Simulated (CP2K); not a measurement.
# GFN2-xTB run of [CF3]− (SMILES F[C-](F)F)

Aim: the vertical ionisation energy of [CF3]− at GFN2-xTB, from 2 runs. 

Program for the calculation: CP2K 2026.2.

### 1 Starting point

The species is [CF3]− (4 atoms), meant as a singlet with charge -1. SMILES: `F[C-](F)F`. The coordinates come from a PBE0-D4/def2-TZVPD relaxation.

Bond lengths: F1–C2 1.420 Å, C2–F3 1.420 Å, C2–F4 1.420 Å. Angles: F1–C2–F3 100.0°, F1–C2–F4 100.0°, F3–C2–F4 100.0°.

### 2 The energy at GFN2-xTB

The input, molecule.xyz:

```xyz
4

F     -1.222100     0.038800     0.331900
C     -0.066700    -0.100500    -0.481500
F      0.670200    -1.034400     0.293700
F      0.618700     1.096100    -0.144200
```

The input, calc.inp:

```
&FORCE_EVAL
  METHOD QS
  &DFT
    CHARGE -1
    &QS
      METHOD XTB
      EPS_DEFAULT 1.0E-10
      &XTB
        GFN_TYPE TBLITE
        &TBLITE
          METHOD GFN2
        &END TBLITE
        CHECK_ATOMIC_CHARGES F
      &END XTB
    &END QS
    &POISSON
      PERIODIC NONE
      POISSON_SOLVER ANALYTIC
    &END POISSON
    # SCF settings
    &SCF
      SCF_GUESS ATOMIC
      EPS_SCF 1.0E-07
      MAX_SCF 150
      ADDED_MOS 8
      &DIAGONALIZATION
        ALGORITHM STANDARD
      &END DIAGONALIZATION
      &MIXING
        METHOD DIRECT_P_MIXING
        ALPHA 0.4
      &END MIXING
    &END SCF
    &PRINT
      &MOMENTS
        PERIODIC F
        REFERENCE COM
        MAX_MOMENT 1
      &END MOMENTS
      &MO ON
        ENERGIES T
        OCCUPATION_NUMBERS T
        NDIGITS 6
        &EACH
          QS_SCF 0
        &END EACH
        ADD_LAST NUMERIC
      &END MO
      &HIRSHFELD OFF
      &END HIRSHFELD
    &END PRINT
  &END DFT
  # structure
  &SUBSYS
    # box in angstrom
    &CELL
      ABC 17.9 18.1 16.8
      PERIODIC NONE
    &END CELL
    &TOPOLOGY
      COORD_FILE_NAME molecule.xyz
      COORD_FILE_FORMAT XYZ
      &CENTER_COORDINATES
      &END CENTER_COORDINATES
    &END TOPOLOGY
  &END SUBSYS
&END FORCE_EVAL

&GLOBAL
  PROJECT_NAME calc
  RUN_TYPE ENERGY
  PRINT_LEVEL MEDIUM
&END GLOBAL
```

Launch:

```console
$ OMP_NUM_THREADS=1 cp2k.psmp calc.inp > calc.out
```

The program printed:

```text
CP2K| version string:                                       CP2K version 2026.2
[...]
 GLOBAL| Method name                                                        CP2K
[...]
 GLOBAL| Run type                                                         ENERGY
[...]
                             - Atoms:                                          4
[...]
                             - Spherical basis functions:                     16
[...]
 Number of electrons:                                                         26
[...]
  *** SCF run converged in    10 steps ***
[...]
  Fermi energy:                                                 0.21096200021434
[...]
 TB_DIPOLE| Moment [Debye]         -0.11363186      -0.17072598      -0.82200822
 TB_DIPOLE| Derivative [a.u.]       0.00000000       0.00000000       0.00000000
[...]
 ENERGY| Total FORCE_EVAL ( QS ) energy [hartree]            -16.518203543330948
[...]
```

Wall time 1.6 s (1 thread of AMD EPYC, shared host); peak memory 0.21 GiB.

### 3 Doublet neutral CF3, same level

molecule.xyz is that of step 2.

The input, gas.inp:

```
&GLOBAL
 PROJECT gas
 RUN_TYPE ENERGY
 PRINT_LEVEL MEDIUM
&END

&FORCE_EVAL
 METHOD QS
 &DFT
  MULTIPLICITY 2
  UKS T
  # Quickstep
  &QS
   METHOD XTB
   EPS_DEFAULT 1.0E-10
   &XTB
    GFN_TYPE TBLITE
    &TBLITE
     METHOD GFN2
    &END
    CHECK_ATOMIC_CHARGES F
   &END
  &END
  &POISSON
   PERIODIC NONE
   POISSON_SOLVER ANALYTIC
  &END
  # SCF settings
  &SCF
   SCF_GUESS ATOMIC
   EPS_SCF 1.0E-07
   MAX_SCF 150
   ADDED_MOS 8
   &DIAGONALIZATION
    ALGORITHM STANDARD
   &END
   &MIXING
    METHOD DIRECT_P_MIXING
    ALPHA 0.4
   &END
   &SMEAR ON
    METHOD FERMI_DIRAC
    ELECTRONIC_TEMPERATURE [K] 300
    FIXED_MAGNETIC_MOMENT 1.0
   &END
  &END
  # extra output
  &PRINT
   &MOMENTS
    PERIODIC F
    REFERENCE COM
    MAX_MOMENT 1
   &END
   &MO ON
    ENERGIES T
    OCCUPATION_NUMBERS T
    NDIGITS 6
    &EACH
     QS_SCF 0
    &END
    ADD_LAST NUMERIC
   &END
   &HIRSHFELD OFF
   &END
  &END
 &END
 &SUBSYS
  &CELL
   ABC 17.9 18.1 16.8
   PERIODIC NONE
  &END
  &TOPOLOGY
   COORD_FILE_NAME molecule.xyz
   COORD_FILE_FORMAT XYZ
   &CENTER_COORDINATES
   &END
  &END
 &END
&END
```

Launch:

```console
$ OMP_NUM_THREADS=1 cp2k.psmp gas.inp > gas.out
```

The program printed:

```text
CP2K| version string:                                       CP2K version 2026.2
[...]
 GLOBAL| Method name                                                        CP2K
[...]
 GLOBAL| Run type                                                         ENERGY
[...]
 *** WARNING in qs_environment.F:2191 :: More ADDED_MOs requested for beta ***
 *** spin than available.                                                  ***
[...]
                             - Atoms:                                          4
[...]
                             - Spherical basis functions:                     16
[...]
 Number of electrons:                                                         13
[...]
  *** SCF run converged in    12 steps ***
[...]
  Fermi energy:                                                -0.33313236438457
[...]
 TB_DIPOLE| Moment [Debye]         -0.15723241      -0.23653597      -1.13605401
 TB_DIPOLE| Derivative [a.u.]       0.00000000       0.00000000       0.00000000
[...]
 ENERGY| Total FORCE_EVAL ( QS ) energy [hartree]            -16.219942741566584
[...]
```

Wall time 1.6 s (1 thread of AMD EPYC, shared host); peak memory 0.21 GiB.

### 4 What came out

Level: GFN2-xTB.

| quantity | value |
| --- | --- |
| singlet [CF3]−: total energy | -16.51820 Eh |
| singlet [CF3]−: HOMO energy | -3.49 eV |
| singlet [CF3]−: LUMO energy | 6.65 eV |
| singlet [CF3]−: HOMO–LUMO gap | 10.14 eV |
| singlet [CF3]−: dispersion energy | -3.16 kJ/mol |
| doublet neutral CF3: total energy | -16.21994 Eh |
| doublet neutral CF3: dipole moment (from atomic charges alone) | 1.17 D |
| doublet neutral CF3: HOMO energy (highest over α and β) | -13.33 eV |
| doublet neutral CF3: LUMO energy (lowest over α and β) | -12.74 eV |
| doublet neutral CF3: dispersion energy | -2.53 kJ/mol |
| vertical detachment energy (to the doublet neutral) | 8.116 eV |

**Reading.** Removing an electron at fixed nuclei costs 8.12 eV (783 kJ/mol). No empirical shift is applied, and without it xTB methods put this difference several eV too high. The dipole (doublet neutral CF3) comes from point charges on the atoms alone, without atomic dipoles, so it is partial.
